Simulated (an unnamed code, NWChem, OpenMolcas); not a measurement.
Computed against measured: dipole moment

8 molecules of light elements (H to F); the dipole moment in D, computed less measured. Shapes, held fixed at every level: PBE0-D4/def2-TZVP. No vibrational averaging. Dipoles are compared by magnitude; molecules under 1 D, whose direction can flip, are left out. Programs: unnamed code, NWChem 7.3.0, OpenMolcas 26.06. A level may come from different programs for different species; with the same settings they agree closely. Measured values: NIST CCCBDB.

Levels: A = HF/def2-SVP; B = B3LYP/6-31G* (Cartesian functions); C = B3LYP-D4/def2-TZVPP; D = wB97M-V/def2-TZVPP.

| molecule | measured | A | B | C | D |
| --- | --- | --- | --- | --- | --- |
| HCN (hydrogen cyanide) | 2.98 | +0.21 | -0.08 | +0.05 | +0.06 |
| NOF (nitrosyl fluoride) | 1.81 | -0.24 | -0.70 | -0.42 | -0.36 |
| H2CO (SMILES C=O) | 2.33 | +0.40 | -0.19 | -0.02 | 0.00 |
| C2H2O (ethenone) | 1.42 | +0.26 | -0.01 | +0.03 | -0.02 |
| C2H3F (SMILES C=CF) | 1.43 | +0.23 | -0.23 | -0.09 | -0.09 |
| C2H3N (acetonitrile) | 3.92 | +0.13 | -0.13 | +0.08 | +0.08 |
| C2HF3 (trifluoroethylene) | 1.40 | +0.16 | -0.29 | -0.17 | -0.18 |
| C2H7N (dimethylamine) | 1.03 | +0.06 | -0.04 | -0.10 | -0.07 |

(1) Sum up the errors.

## Answers

(1) 
```
                             level                    kind  mean error  mean absolute error  worst case
                       HF/def2-SVP            Hartree–Fock      +0.151                0.211        H2CO
B3LYP/6-31G* (Cartesian functions)           global hybrid      -0.209                0.209         NOF
               B3LYP-D4/def2-TZVPP           global hybrid      -0.080                0.120         NOF
                wB97M-V/def2-TZVPP  range-separated hybrid      -0.073                0.107         NOF
```

On this set wB97M-V/def2-TZVPP has the smallest mean absolute error and HF/def2-SVP the largest. Without H2CO the largest would be that of B3LYP/6-31G* (Cartesian functions). HF/def2-SVP is too high in 7 of 8; B3LYP/6-31G* (Cartesian functions) is too low in 8 of 8; B3LYP-D4/def2-TZVPP is too low in 5 of 8; wB97M-V/def2-TZVPP is too low in 5 of 8. The levels differ in basis as well as in method. The tabulated values of NOF, C2HF3 are in doubt (older tables, estimates, or at odds with other calculations) and kept here. Over the 6 molecules whose values aren't doubted the mean absolute errors are A 0.215; B 0.113; C 0.062; D 0.053. The smallest two are near a tie. The largest two are near a tie. The set is small.

Cost: B3LYP-D4/def2-TZVPP single point in the unnamed code (8 runs, 3 to 10 atoms), 0.35 to 2.3 s each on 2 to 4 threads; wB97M-V/def2-TZVPP single point in the unnamed code (8 runs, 3 to 10 atoms), 0.95 to 6 s each on 2 to 4 threads; PBE0-D4/def2-TZVP vibrational analysis in the unnamed code (8 runs, 3 to 10 atoms), 3.6 to 67 s each on 2 to 4 threads. Some hosts were shared with other jobs. The unnamed code was a development build.
